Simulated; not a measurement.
A set of related cells and their lattice constants.

Cell A: AlN (wurtzite, P6₃mc), 4 atoms in the cell, k-point mesh 12×12×8 on the run's own vectors.
```
CELL_PARAMETERS angstrom
      3.12976     0.00000     0.00000
     -1.56488     2.71045     0.00000
      0.00000     0.00000     5.01740
ATOMIC_POSITIONS crystal
  Al 0.66667 0.33333 0.49924
  Al 0.33333 0.66667 0.99924
  N  0.66667 0.33333 0.88076
  N  0.33333 0.66667 0.38076
```

Cell B: ZnS (wurtzite, P6₃mc), 4 atoms in the cell, k-point mesh 12×12×6 on the run's own vectors.
```
ZnS
1.0
    3.84517     0.00000     0.00000
   -1.92258     3.33001     0.00000
    0.00000     0.00000     6.30569
Zn S
2 2
Direct
  0.33333   0.66667   0.00022
  0.66667   0.33333   0.50022
  0.33333   0.66667   0.37478
  0.66667   0.33333   0.87478
```

Cell C: GaAs (wurtzite, P6₃mc), 4 atoms in the cell; this is a structure built by hand that this text hasn't matched to a measured one, k-point mesh 12×12×6 on the run's own vectors.
```yaml
crystal:
  lattice:
    - [4.04990, 0.00000, 0.00000]
    - [-2.02495, 3.50731, 0.00000]
    - [0.00000, 0.00000, 6.67657]
  atoms:
    - { symbol: Ga, position: [0.33333, 0.66667, 0.99991] }
    - { symbol: Ga, position: [0.66667, 0.33333, 0.49991] }
    - { symbol: As, position: [0.33333, 0.66667, 0.37409] }
    - { symbol: As, position: [0.66667, 0.33333, 0.87409] }
```

Cell D: CuI (wurtzite, P6₃mc), 4 atoms in the cell; this is a structure built by hand that this text hasn't matched to a measured one; spin state with PBE: run without spin, k-point mesh 12×12×6 on the run's own vectors.
```yaml
crystal:
  lattice:
    - [4.28764, 0.00000, 0.00000]
    - [-2.14382, 3.71321, 0.00000]
    - [0.00000, 0.00000, 7.05332]
  atoms:
    - { symbol: Cu, position: [0.33333, 0.66667, 0.00038] }
    - { symbol: Cu, position: [0.66667, 0.33333, 0.50038] }
    - { symbol: I, position: [0.33333, 0.66667, 0.37362] }
    - { symbol: I, position: [0.66667, 0.33333, 0.87362] }
```

Computed with an electronic-structure code (plane waves, PAW), its PAW set soft_1. Each column's cells are at rest at that level. No structure search was made; lower ones may exist. No Hubbard U is applied. The meshes named are those of the closing points. Distinct lengths of the conventional cell; for sheets those of the run's cell.

Values (Å):

| cell | PBE |
|---|---|
| A | 3.130, 5.017 |
| B | 3.845, 6.306 |
| C | 4.050, 6.677 |
| D | 4.288, 7.053 |

With PBE the first length is lowest for A and highest for D.

The program is a first-principles code.
